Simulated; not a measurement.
`COCOC=O`, relaxed with RKS PBE0-D4/def2-TZVP in the Gaussian-basis code of the program from a PBE-D4/def2-SVP geometry. The force threshold is 0.005 eV/Å; the program also tests the step.

Charge 0, multiplicity 1.

Start:

```xyz
12

C    -0.908    0.547    1.260
O     0.464    0.860    1.058
C     0.932    0.648   -0.220
O     1.158   -0.767   -0.497
C     0.231   -1.416   -1.239
O    -0.781   -0.945   -1.708
H    -1.184    0.938    2.258
H    -1.093   -0.550    1.246
H    -1.555    1.018    0.486
H     1.936    1.108   -0.284
H     0.243    1.040   -1.003
H     0.558   -2.481   -1.356
```

Question: By how much does the energy fall, and how many steps does the optimiser take? (Best estimate.)

Answer: Computed: 1.50 kcal/mol, in 6 steps, 1 of them rejected.

Question: Which bonds change most? (Best estimate.)

Answer: The calculation gave: C5–H12 from 1.121 to 1.100 Å; C3–H11 from 1.114 to 1.094 Å; C3–O4 from 1.460 to 1.441 Å; C1–H8 from 1.113 to 1.094 Å.

Question: Give the relaxed structure. (Best estimate.)

Answer: the program gave:
```xyz
12

C    -0.904    0.542    1.247
O     0.461    0.851    1.050
C     0.921    0.641   -0.223
O     1.141   -0.758   -0.487
C     0.233   -1.405   -1.221
O    -0.766   -0.947   -1.691
H    -1.169    0.912    2.236
H    -1.082   -0.537    1.210
H    -1.532    1.028    0.492
H     1.907    1.096   -0.291
H     0.239    1.029   -0.985
H     0.552   -2.452   -1.337
```

Wall-clock time of a run on this molecule (12 atoms): PBE0-D4/def2-TZVP relaxation, 19 s. It ran on 4 threads of Intel Xeon Platinum 8488C. The host was shared, and the program was a development build.
